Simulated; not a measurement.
The input, for the program:

```yaml
crystal:
  periodic: [false, false, false]
  atoms:
    - {symbol: Al, position_ang: [0.000000, -0.104664, 0.617425]}
    - {symbol: N, position_ang: [0.000000, 0.107524, -1.289743]}
    - {symbol: H, position_ang: [0.000000, 1.307572, 1.394905]}
basis:
  gaussian: {orbitals: STO-3G}
total_charge: 1
magnetization: {spin_polarized: true, initial_magnetization: 2}
correlation: {method: ccsd, electrons: outside_noble_gas}
accuracy: high
output: {forces: true}
```

```sh
$ dft run in.yaml --threads 1 --pin off --events-out ev --progress --plain --max-ram 2393MiB
```

(1) Roughly how long does this take on 1 thread of Arm Neoverse V1, shared host, and how much host memory?

```
245 factors; integrals over basis functions are off by at most 1.3e-8 eV
mean field evaluation 1: about -7967.9050 eV, gradient 2.4e1 eV
mean field evaluation 2: about -7967.9094 eV, gradient 2.4e1 eV
mean field evaluation 4: about -7974.7139 eV, gradient 3.4e0 eV
mean field evaluation 8: about -7975.6259 eV, gradient 1.2e0 eV
mean field evaluation 16: about -7975.7296 eV, gradient 1.5e-8 eV
mean field evaluation 32: about -7972.2781 eV, gradient 1.6e1 eV
mean field evaluation 64: about -7968.6958 eV, gradient 1.0e1 eV
mean field evaluation 96: about -7975.7353 eV, gradient 3.5e-1 eV
mean field evaluation 128: about -7972.8198 eV, gradient 7.4e0 eV
mean field evaluation 160: about -7972.5755 eV, gradient 1.4e-4 eV
...
cycle  22  -1.46983951 eV  change   -1.3e-7 eV  update   7.3e-8
cycle  23  -1.46983958 eV  change   -6.9e-8 eV  update   4.4e-8
cycle  24  -1.46983958 eV  change    3.2e-9 eV  update   1.1e-7
cycle  25  -1.46983984 eV  change   -2.7e-7 eV  update   7.0e-8
cycle  26  -1.46983992 eV  change   -7.9e-8 eV  update   3.8e-8
cycle  27  -1.46983998 eV  change   -5.3e-8 eV  update   2.0e-8
cycle  28  -1.46984001 eV  change   -3.4e-8 eV  update   1.1e-8
cycle  29  -1.46984001 eV  change   -1.0e-9 eV  update   5.2e-9
cycle  30  -1.46984001 eV  change    3.7e-9 eV  update   1.7e-9
cycle  31  -1.46984001 eV  change  -4.0e-10 eV  update  9.5e-10
WARN: the results are in doubt because among natural orbitals full CI differs from the method by -0.105 eV
the calculation of the forces begins
Total energy: -7977.19947013 eV, -293.1566733874 hartree
Atom 0 at     0.000000    -0.104664     0.617425 Å, force    -0.000000     2.073489     1.113017 eV/Å
Atom 1 at     0.000000     0.107524    -1.289743 Å, force     0.000000    -0.397245    -0.855140 eV/Å
Atom 2 at     0.000000     1.307572     1.394905 Å, force     0.000000    -1.676244    -0.257877 eV/Å
Dipole moment:     0.000000    -0.357351     0.486800 e Å
In doubt: among natural orbitals full CI differs from the method by -0.105 eV
```

Forces (eV/Å):
```
Al   0.000  2.073  1.113
N    0.000 -0.397 -0.855
H    0.000 -1.676 -0.258
```

Answers

(1) 0.99 s wall and 0.17 GiB.
